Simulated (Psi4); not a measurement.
**DSD-PBEP86/def2-TZVP (density fitting for correlation) run of CH3BO (Borane carbonyl)**

Aim: the vertical ionisation energy of CH3BO (Borane carbonyl) at DSD-PBEP86/def2-TZVP (density fitting for correlation), from 2 runs. The job is set up through an ASE script.

Program for the calculation: Psi4 1.11.

5 further runs of the same task are left out: 2 that didn't finish, 3 set aside as unsound or not needed. Runs told in other sessions of the task aren't counted.

### 1 The system as given

CH3BO: 6 atoms, total charge 0, spin state singlet. As SMILES, `[BH3-]C#[O+]`. The shape is that of a PBE0-D4/def2-TZVP optimisation.

Bond lengths: B1–C2 1.512 Å, C2–O3 1.127 Å, B1–H4 1.209 Å, B1–H5 1.209 Å, B1–H6 1.209 Å. Angles: B1–C2–O3 179.9°, C2–B1–H4 104.6°, C2–B1–H5 104.5°, C2–B1–H6 104.5°, H4–B1–H5 113.9°, H4–B1–H6 113.9°, H5–B1–H6 113.9°.

### 2 The energy at DSD-PBEP86/def2-TZVP (density fitting for correlation)

ch3bo.xyz

```xyz
6
CH3BO
B     -0.275160     0.419730    -0.199910
C      0.494180    -0.755680     0.359250
O      1.068320    -1.631140     0.776320
H     -1.437140     0.121710    -0.050320
H      0.069540     0.485120    -1.356800
H      0.080260     1.360240     0.471460
```

run.py

```python
import numpy as np
from ase.calculators.psi4 import Psi4
from ase.io import read

a = read('ch3bo.xyz')
calc = Psi4(atoms=a, method='dsd-pbep86', basis='def2-TZVP', memory='2200MB', num_threads=1, charge=0, multiplicity=1, label='ch3bo')
calc.psi4.set_options({'puream': True, 'e_convergence': 1e-09, 'd_convergence': 1e-08, 'scf_type': 'pk', 'dft_radial_points': 99, 'dft_spherical_points': 590, 'num_frozen_docc': 3})
a.calc = calc

print(f'energy: {a.get_potential_energy():.6f} eV')
```

Run with:

```console
python run.py
```

ch3bo.dat:

```text
[...]
  Running in c1 symmetry.
[...]
  Nuclear repulsion =   56.830250486033535
[...]
  Multiplicity = 1
[...]
  Nalpha       = 11
  Nbeta        = 11
[...]
    Number of basis functions: 111
[...]
   @RKS iter   1:  -139.43545690298697   -7.72264e-01   3.46348e-03 ADIIS/DIIS
[...]
   @RKS iter  10:  -139.51250995401537   -6.05382e-12   4.88777e-09 DIIS
[...]
    Orbital Energies [Eh]
    ---------------------
    Doubly Occupied:
       1A    -20.204881     2A    -11.049879     3A     -7.254359
       4A     -1.445184     5A     -0.825696     6A     -0.724641
       7A     -0.637076     8A     -0.637063     9A     -0.507357
      10A     -0.429986    11A     -0.429982
[...]
  @RKS Final Energy:  -139.51250995401537
   => Energetics <=
    Nuclear Repulsion Energy =             56.8302504860335347
    One-Electron Energy =                -300.5014852600806989
    Two-Electron Energy =                 109.5983028038240974
    DFT Exchange-Correlation Energy =      -5.4395779837922946
    Empirical Dispersion Energy =           0.0000000000000000
    VV10 Nonlocal Energy =                  0.0000000000000000
    Total Energy =                       -139.5125099540153712
[...]
 Multipole Moments:
 ------------------------------------------------------------------------------------
     Multipole            Electronic (a.u.)      Nuclear  (a.u.)        Total (a.u.)
 ------------------------------------------------------------------------------------
 L = 1.  Multiply by 2.5417464519 to convert [e a0] to [Debye]
 Dipole X            :          2.0854814           -1.7680871            0.3173943
 Dipole Y            :         -3.1876792            2.7021024           -0.4855768
 Dipole Z            :          1.5158851           -1.2851222            0.2307629
 Magnitude           :                                                    0.6243200
[...]
```

On the terminal:

```text
energy: -3803.453597 eV
```

It took 17 s on 1 thread of Intel Xeon Platinum 8488C (Sapphire Rapids), shared host; peak memory 0.84 GiB.

### 3 The doublet cation, same level

ch3bo.xyz is that of step 2.

run_ase.py

```python
import numpy as np
from ase.calculators.psi4 import Psi4
from ase.io import read

a = read('ch3bo.xyz')
calc = Psi4(atoms=a, method='dsd-pbep86', basis='def2-TZVP', memory='2200MB', num_threads=1, charge=1, multiplicity=2, label='ch3bo', reference='uks')
calc.psi4.set_options({'puream': True, 'e_convergence': 1e-09, 'd_convergence': 1e-08, 'scf_type': 'pk', 'dft_radial_points': 99, 'dft_spherical_points': 590, 'num_frozen_docc': 3, 'maxiter': 100})
a.calc = calc

print(f'energy: {a.get_potential_energy():.6f} eV')
```

Run with:

```console
python run_ase.py
```

ch3bo.dat:

```text
[...]
  Running in c1 symmetry.
[...]
  Nuclear repulsion =   56.830250486033535
[...]
  Multiplicity = 2
[...]
  Nalpha       = 11
  Nbeta        = 10
[...]
    Number of basis functions: 111
[...]
   @UKS iter   1:  -139.01847996817105   -3.55287e-01   2.50563e-03 ADIIS/DIIS
[...]
   @UKS iter  31:  -139.07591338872419   -2.70290e-11   3.42745e-09 DIIS
[...]
   @S^2 Observed:                7.698254097E-01
[...]
    Orbital Energies [Eh]
    ---------------------
    Alpha Occupied:
       1A    -20.462014     2A    -11.295093     3A     -7.590249
       4A     -1.686575     5A     -1.121669     6A     -0.977259
       7A     -0.891171     8A     -0.874006     9A     -0.854334
      10A     -0.776548    11A     -0.727087
    Alpha Virtual:
      12A     -0.215755    13A     -0.201686    14A     -0.116723
      15A     -0.061791    16A     -0.051457    17A     -0.045408
      18A     -0.020190    19A     -0.001413    20A      0.007473
      21A      0.102319    22A      0.106625    23A      0.109421
      24A      0.135888    25A      0.187064    26A      0.272536
[...]
  @UKS Final Energy:  -139.07591338872419
   => Energetics <=
    Nuclear Repulsion Energy =             56.8302504860335347
    One-Electron Energy =                -294.4733443906737307
    Two-Electron Energy =                 103.9092267069522677
    DFT Exchange-Correlation Energy =      -5.3420461910362764
    Empirical Dispersion Energy =           0.0000000000000000
    VV10 Nonlocal Energy =                  0.0000000000000000
    Total Energy =                       -139.0759133887241887
  UHF NO Occupations:
  HONO-2 :    9  A 1.9976481
  HONO-1 :   10  A 1.9937534
[...]
 Multipole Moments:
 ------------------------------------------------------------------------------------
     Multipole            Electronic (a.u.)      Nuclear  (a.u.)        Total (a.u.)
 ------------------------------------------------------------------------------------
 L = 1.  Multiply by 2.5417464519 to convert [e a0] to [Debye]
 Dipole X            :          1.2021515           -1.7680871           -0.5659356
 Dipole Y            :         -1.2992414            2.7021024            1.4028611
 Dipole Z            :          1.0245507           -1.2851222           -0.2605715
 Magnitude           :                                                    1.5349918
[...]
```

The script printed:

```text
energy: -3791.240439 eV
```

It took 54 s on 1 thread of Intel Xeon Platinum 8488C (Sapphire Rapids), shared host; peak memory 0.84 GiB.

### 4 What came out

Level: DSD-PBEP86/def2-TZVP (density fitting for correlation), 3 core orbitals frozen.

```
                                                                quantity          value
                                             singlet CH3BO: total energy  -139.77434 Eh
                        singlet CH3BO: HOMO energy (SCF part's orbitals)      -11.70 eV
                        singlet CH3BO: LUMO energy (SCF part's orbitals)        1.11 eV
                      singlet CH3BO: HOMO–LUMO gap (SCF part's orbitals)       12.81 eV
                                            doublet cation: total energy  -139.32552 Eh
doublet cation: HOMO energy (SCF part's orbitals) (highest over α and β)      -19.10 eV
 doublet cation: LUMO energy (SCF part's orbitals) (lowest over α and β)      -12.08 eV
                                                    doublet cation: ⟨S²⟩          0.770
                      vertical ionisation energy (to the doublet cation)      12.213 eV
```

In words: Removing an electron at fixed nuclei costs 12.21 eV (1178 kJ/mol). −ε(HOMO) before ionisation, 11.70 eV, is 0.51 eV below this ionisation energy.
